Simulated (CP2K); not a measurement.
# CH5AlO (SMILES [CH3][AlH][OH]): PBE/TZV2P-MOLOPT-PBE-GTH (core potential)

What is the energy change on altering one bond length of CH5AlO at PBE/TZV2P-MOLOPT-PBE-GTH (core potential)? 

Program for the calculation: CP2K 2026.2.

### Step 1. The structure to begin with

The species is CH5AlO (8 atoms), meant as a singlet with charge 0. SMILES: `[CH3][AlH][OH]`. The coordinates come from a PBE0-D4/def2-TZVP relaxation. This is one conformer, not always the lowest.

Bond lengths: C1–Al2 1.941 Å, Al2–O3 1.701 Å, C1–H4 1.095 Å, C1–H5 1.092 Å, C1–H6 1.095 Å, Al2–H7 1.589 Å, O3–H8 0.956 Å. Angles: C1–Al2–O3 117.6°, C1–Al2–H7 124.2°, O3–Al2–H7 118.3°, Al2–C1–H4 111.0°, Al2–C1–H5 111.9°, Al2–C1–H6 111.2°, Al2–O3–H8 122.5°, H4–C1–H5 107.9°, H4–C1–H6 106.4°, H5–C1–H6 108.2°.

### Step 2. A single-point energy at PBE/TZV2P-MOLOPT-PBE-GTH (core potential)

Contents of molecule.xyz:

```xyz
8

C     -0.777900     0.982200    -0.070900
Al     0.579700    -0.394200    -0.239900
O      0.544600    -1.676400     0.876800
H     -0.325100     1.954500     0.149300
H     -1.491400     0.755400     0.724300
H     -1.335700     1.105000    -1.004800
H      1.716800    -0.394500    -1.350200
H      1.181200    -2.389100     0.859500
```

Contents of job.inp:

```
&GLOBAL
  PROJECT job
  RUN_TYPE ENERGY
  PRINT_LEVEL MEDIUM
&END

&FORCE_EVAL
  METHOD QS
  &DFT
    BASIS_SET_FILE_NAME BASIS_MOLOPT_UZH
    POTENTIAL_FILE_NAME POTENTIAL_UZH
    &QS
      METHOD GPW
      EPS_DEFAULT 1.0E-10
    &END
    &MGRID
      CUTOFF 400
      REL_CUTOFF 50
      NGRIDS 4
    &END
    &POISSON
      PERIODIC NONE
      POISSON_SOLVER MULTIPOLE
    &END
    &SCF
      SCF_GUESS ATOMIC
      EPS_SCF 1.0E-06
      MAX_SCF 100
      ADDED_MOS 5
      &DIAGONALIZATION
        ALGORITHM STANDARD
      &END
      &MIXING
        METHOD PULAY_MIXING
        ALPHA 0.2
        NBUFFER 4
      &END
    &END
    &XC
      &XC_FUNCTIONAL PBE
      &END
    &END
    &PRINT
      &MOMENTS
        PERIODIC F
        REFERENCE COM
        MAX_MOMENT 1
      &END
      &MO ON
        ENERGIES T
        OCCUPATION_NUMBERS T
        NDIGITS 6
        &EACH
          QS_SCF 0
        &END
        ADD_LAST NUMERIC
      &END
      &HIRSHFELD OFF
      &END
    &END
  &END
  &SUBSYS
    &CELL
      ABC 10.2 11.3 9.2
      PERIODIC NONE
    &END
    &TOPOLOGY
      COORD_FILE_NAME molecule.xyz
      COORD_FILE_FORMAT XYZ
      &CENTER_COORDINATES
      &END
    &END
    &KIND C
      BASIS_SET TZV2P-MOLOPT-PBE-GTH-q4
      POTENTIAL GTH-PBE-q4
    &END
    &KIND Al
      BASIS_SET TZV2P-MOLOPT-PBE-GTH-q3
      POTENTIAL GTH-PBE-q3
    &END
    &KIND O
      BASIS_SET TZV2P-MOLOPT-PBE-GTH-q6
      POTENTIAL GTH-PBE-q6
    &END
    &KIND H
      BASIS_SET TZV2P-MOLOPT-PBE-GTH-q1
      POTENTIAL GTH-PBE-q1
    &END
  &END
&END
```

Command:

```sh
$ OMP_NUM_THREADS=1 cp2k.psmp -i job.inp -o job.out
```

What it wrote:

```text
CP2K| version string:                                       CP2K version 2026.2
[...]
 GLOBAL| Method name                                                        CP2K
[...]
 GLOBAL| Run type                                                         ENERGY
[...]
 DFT| Spin restricted Kohn-Sham (RKS) calculation                            RKS
 DFT| Multiplicity                                                             1
[...]
 DFT| Charge                                                                   0
[...]
 FUNCTIONAL| PBE:
 QS| Method:                                                                 GPW
[...]
 QS| Density cutoff [a.u.]:                                                200.0
[...]
 QS| Relative density cutoff [a.u.]:                                        25.0
[...]
                             - Atoms:                                          8
[...]
                             - Spherical basis functions:                    157
[...]
 Number of electrons:                                                         18
[...]
     1 NoMix/Diag. 0.20E+00    2.6     1.60473170       -26.2597201097 -2.63E+01
[...]
    22 Pulay/Diag. 0.20E+00    3.6     0.00000063       -26.7737611453  2.28E-06
  *** SCF run converged in    22 steps ***
[...]
  Overlap energy of the core charge distribution:               0.00000090841889
  Self energy of the core charge distribution:                -67.54667370582334
  Core Hamiltonian energy:                                     19.78847014070967
  Hartree energy:                                              28.82711080033071
  Exchange-correlation energy:                                 -7.84266928891129
  Total energy:                                               -26.77376114527537
[...]
                     Mulliken Population Analysis
 #  Atom  Element  Kind  Atomic population                           Net charge
       1     C        1          4.136211                             -0.136211
       2     Al       2          2.314168                              0.685832
       3     O        3          6.501778                             -0.501778
       4     H        4          1.014417                             -0.014417
       5     H        4          0.998379                              0.001621
       6     H        4          1.013853                             -0.013853
       7     H        4          1.140943                             -0.140943
       8     H        4          0.880250                              0.119750
 # Total charge                             18.000000                  0.000000
[...]
  Dipole moment [Debye]
    X=  0.3625486E+00 Y=  0.3402492E-01 Z= -0.3860771E+00  Total=      0.5307115
 ENERGY| Total FORCE_EVAL ( QS ) energy [hartree]            -26.773761145275373
[...]
```

It took 66 s on 1 thread of Intel Xeon at 2.70GHz, shared host; peak memory 1.2 GiB.

### Step 3. The distorted shape, same level

Contents of qs.inp:

```
&GLOBAL
    PROJECT_NAME qs
    RUN_TYPE ENERGY
    PRINT_LEVEL MEDIUM
&END GLOBAL

&FORCE_EVAL
    METHOD QUICKSTEP
    &DFT
        BASIS_SET_FILE_NAME BASIS_MOLOPT_UZH
        POTENTIAL_FILE_NAME POTENTIAL_UZH
        &QS
            METHOD GPW
            EPS_DEFAULT 1.0E-10
        &END QS
        &MGRID
            CUTOFF 400
            REL_CUTOFF 50
            NGRIDS 4
        &END MGRID
        &POISSON
            PERIODIC NONE
            POISSON_SOLVER MULTIPOLE
        &END POISSON
        &SCF
            SCF_GUESS ATOMIC
            EPS_SCF 1.0E-06
            MAX_SCF 150
            ADDED_MOS 3
            &DIAGONALIZATION
                ALGORITHM STANDARD
            &END DIAGONALIZATION
            &MIXING
                METHOD BROYDEN_MIXING
                ALPHA 0.3
                NBUFFER 8
            &END MIXING
        &END SCF
        &XC
            &XC_FUNCTIONAL PBE
            &END XC_FUNCTIONAL
        &END XC
        &PRINT
            &MOMENTS
                PERIODIC F
                REFERENCE COM
                MAX_MOMENT 1
            &END MOMENTS
            &MO ON
                ENERGIES T
                OCCUPATION_NUMBERS T
                NDIGITS 6
                &EACH
                    QS_SCF 0
                &END EACH
                ADD_LAST NUMERIC
            &END MO
            &HIRSHFELD OFF
            &END HIRSHFELD
        &END PRINT
    &END DFT
    &SUBSYS
        &CELL
            ABC 10.2 11.5 9.2
            PERIODIC NONE
        &END CELL
        &COORD
            C     -0.845830     0.836333    -0.103935
            Al     0.511770    -0.540067    -0.272935
            O      0.476670    -1.822267     0.843765
            H     -0.325100     1.954500     0.149300
            H     -1.559330     0.609533     0.691265
            H     -1.403630     0.959133    -1.037835
            H      1.648870    -0.540367    -1.383235
            H      1.113270    -2.534967     0.826465
        &END COORD
        &TOPOLOGY
            &CENTER_COORDINATES
            &END CENTER_COORDINATES
        &END TOPOLOGY
        &KIND C
            BASIS_SET TZV2P-MOLOPT-PBE-GTH-q4
            POTENTIAL GTH-PBE-q4
        &END KIND
        &KIND Al
            BASIS_SET TZV2P-MOLOPT-PBE-GTH-q3
            POTENTIAL GTH-PBE-q3
        &END KIND
        &KIND O
            BASIS_SET TZV2P-MOLOPT-PBE-GTH-q6
            POTENTIAL GTH-PBE-q6
        &END KIND
        &KIND H
            BASIS_SET TZV2P-MOLOPT-PBE-GTH-q1
            POTENTIAL GTH-PBE-q1
        &END KIND
    &END SUBSYS
&END FORCE_EVAL
```

Command:

```sh
$ OMP_NUM_THREADS=1 cp2k.psmp -i qs.inp -o qs.out
```

What it wrote, cut to the lines that bear on the results:

```text
CP2K| version string:                                       CP2K version 2026.2
[...]
 GLOBAL| Method name                                                        CP2K
[...]
 GLOBAL| Run type                                                         ENERGY
[...]
 DFT| Spin restricted Kohn-Sham (RKS) calculation                            RKS
 DFT| Multiplicity                                                             1
[...]
 DFT| Charge                                                                   0
[...]
 FUNCTIONAL| PBE:
 QS| Method:                                                                 GPW
[...]
 QS| Density cutoff [a.u.]:                                                200.0
[...]
 QS| Relative density cutoff [a.u.]:                                        25.0
[...]
                             - Atoms:                                          8
[...]
                             - Spherical basis functions:                    157
[...]
 Number of electrons:                                                         18
[...]
     1 NoMix/Diag. 0.30E+00    2.7     1.60074276       -26.2429072841 -2.62E+01
[...]
    24 Broy./Diag. 0.30E+00    3.2     0.00000039       -26.7630280643  1.48E-06
  *** SCF run converged in    24 steps ***
[...]
  Overlap energy of the core charge distribution:               0.00000062939654
  Self energy of the core charge distribution:                -67.54667370582334
  Core Hamiltonian energy:                                     19.65008710785113
  Hartree energy:                                              28.92723457024959
  Exchange-correlation energy:                                 -7.79367666592427
  Total energy:                                               -26.76302806425034
[...]
                     Mulliken Population Analysis
 #  Atom  Element  Kind  Atomic population                           Net charge
       1     C        1          4.124760                             -0.124760
       2     Al       2          2.311958                              0.688042
       3     O        3          6.502583                             -0.502583
       4     H        4          1.042274                             -0.042274
[...]
  Dipole moment [Debye]
    X=  0.3215681E+00 Y= -0.5577519E-01 Z= -0.4036197E+00  Total=      0.5190624
 ENERGY| Total FORCE_EVAL ( QS ) energy [hartree]            -26.763028064250339
[...]
```

It took 80 s on 1 thread of Intel Xeon at 2.70GHz, shared host; peak memory 1.6 GiB.

### Step 4. Results

At PBE/TZV2P-MOLOPT-PBE-GTH (core potential):

| quantity | value |
| --- | --- |
| first shape: total energy | -26.77376 Eh |
| first shape: dipole moment | 0.53 D |
| first shape: HOMO energy | -6.66 eV |
| first shape: LUMO energy | -1.20 eV |
| first shape: HOMO–LUMO gap | 5.47 eV |
| distorted shape: total energy | -26.76303 Eh |
| distorted shape: dipole moment | 0.52 D |
| distorted shape: HOMO energy | -6.68 eV |
| distorted shape: LUMO energy | -1.21 eV |
| distorted shape: HOMO–LUMO gap | 5.47 eV |
| energy change with the C1–H4 bond stretched from 1.095 to 1.259 Å | 0.292 eV |

What this shows: With the C1–H4 bond stretched from 1.095 to 1.259 Å the energy rises by 0.29 eV (28.2 kJ/mol). The first shape isn't relaxed at this level, so the change isn't measured from a minimum.
